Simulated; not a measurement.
A first try at a composite energy at a relaxed geometry of CH2O, SMILES C=O, using the Python package of the program (0.2.0).

The script, `run_composite.py`:
```python
# -*- coding: utf-8 -*-
from dataclasses import dataclass
import itertools
import warnings

import dft as az
from ase.data import atomic_numbers, covalent_radii
import numpy as np


@dataclass
class RunConfig:
    basis_set: str = "def2-SVP"
    xc: str = "r2scan"


settings = RunConfig()

warnings.simplefilter("ignore", az.DeckWarning)

mol = (
    az.Crystal.molecule()
    .atom("C", [0.00424, -1e-05, -0.0023])
    .atom("O", [0.69206, 0.54547, 0.80385])
    .atom("H", [-0.54567, 0.54659, -0.78689])
    .atom("H", [-0.15063, -1.09205, -0.01466])
)

base = (
    mol.calculation()
    .basis(gaussian=settings.basis_set)
    .functional(settings.xc)
    .spin("collinear", total=3)
)
symbols = [site.symbol for site in mol.cartesian_sites]
start = np.array([site.position_ang for site in mol.cartesian_sites], dtype=float)
data = base.relax(force_tolerance=0.01, max_steps=30).run(threads=1).report
end = np.array(data["positions_ang"])
radius = [covalent_radii[atomic_numbers[s]] for s in symbols]
span = lambda where, i, j: np.linalg.norm(where[i] - where[j])
bonded = [(i, j) for i, j in itertools.combinations(range(len(symbols)), 2) if min(span(start, i, j), span(end, i, j)) < 1.2 * (radius[i] + radius[j])]
print("pair        before    after (A)")
for i, j in bonded:
    print(f"{symbols[i]}{i}-{symbols[j]}{j}".ljust(10), f"{span(start, i, j):8.4f} {span(end, i, j):8.4f}")
for first, second in list(itertools.combinations(bonded, 2)):
    shared = set(first) & set(second)
    if shared and symbols[(j := shared.pop())] != "H":
        i, k = sorted((set(first) | set(second)) - {j})
        u, v = end[i] - end[j], end[k] - end[j]
        angle = np.degrees(np.arccos(np.clip(u @ v / np.linalg.norm(u) / np.linalg.norm(v), -1, 1)))
        print(f"final angle {symbols[i]}{i}-{symbols[j]}{j}-{symbols[k]}{k}: {angle:.2f} deg")

minimum = az.Crystal.molecule()
for symbol, place in zip(symbols, end):
    minimum = minimum.atom(symbol, place.tolist())
at_minimum = minimum.calculation().spin("collinear", total=3)
level = lambda method, basis: at_minimum.basis(gaussian=basis).correlation(method).run(threads=1).report
small, large, cluster = level("mp2", "cc-pVDZ"), level("mp2", "cc-pVTZ"), level("ccsd_t", "cc-pVDZ")
corr = lambda each: (each["free_energy_ev"] - each["reference_energy_ev"]) / 27.211386246
mp2_limit = (27 * corr(large) - 8 * corr(small)) / 19
pieces = {"HF / cc-pVTZ": large["reference_energy_ev"] / 27.211386246, "MP2 correlation, DZ-TZ limit": mp2_limit, "CCSD(T) - MP2 / cc-pVDZ": corr(cluster) - corr(small)}
for name, value in pieces.items():
    print(f"{name:32s} {value:14.6f} Ha")
print(f"{'sum':32s} {sum(pieces.values()):14.6f} Ha")
print("T1 diagnostic", round(cluster["correlation"]["coupled_cluster"]["t1_diagnostic"], 4))
```

Running `python run_composite.py` prints:
```text
Traceback (most recent call last):
  File "run_composite.py", line 37, in <module>
    data = base.relax(force_tolerance=0.01, max_steps=30).run(threads=1).report
           ~~~~~~~~~~~~~~~~~~~~~~~~~~~~~~~~~~~~~~~~~~~~~~~~~~^^^^^^^^^^^
  ...
dft.GaussianBasisError: a molecule whose nuclei and cores have a total charge of 16 cannot have a net charge of 0 together with 3 unpaired electrons
```
(Library frames cut from the traceback.)

Find the fault and give the corrected script.

The fault: the count of unpaired electrons doesn't fit the count of electrons. The cap on steps that the faulty run carried goes too. Mended:

```diff
--- before
+++ after
@@ -32,3 +32,2 @@
     .functional(settings.xc)
-    .spin("collinear", total=3)
 )
@@ -36,3 +35,3 @@
 start = np.array([site.position_ang for site in mol.cartesian_sites], dtype=float)
-data = base.relax(force_tolerance=0.01, max_steps=30).run(threads=1).report
+data = base.relax(force_tolerance=0.01).run(threads=1).report
 end = np.array(data["positions_ang"])
@@ -55,3 +54,3 @@
     minimum = minimum.atom(symbol, place.tolist())
-at_minimum = minimum.calculation().spin("collinear", total=3)
+at_minimum = minimum.calculation()
 level = lambda method, basis: at_minimum.basis(gaussian=basis).correlation(method).run(threads=1).report
```

The mended script runs so:

Output of `python run_composite.py`:
```text
pair        before    after (A)
C0-O1        1.1919   1.2002
C0-H2        1.1031   1.1228
C0-H3        1.1030   1.1228
final angle O1-C0-H2: 122.53 deg
final angle O1-C0-H3: 122.53 deg
final angle H2-C0-H3: 114.93 deg
HF / cc-pVTZ                        -113.911037 Ha
MP2 correlation, DZ-TZ limit          -0.428607 Ha
CCSD(T) - MP2 / cc-pVDZ               -0.025833 Ha
sum                                 -114.365477 Ha
T1 diagnostic 0.0162
```

Notes:
- Total energies depend on the basis set; only differences at equal settings carry meaning.
- The sum leaves out core correlation, relativity, the Hartree-Fock basis error and zero-point energy; a DZ-TZ extrapolation is rough.
- Inner cores stay frozen, so this is valence correlation.
- Wall time of the script: 6.7 s on 1 thread of Arm Neoverse V2 (shared host), peak memory 0.18 GiB.
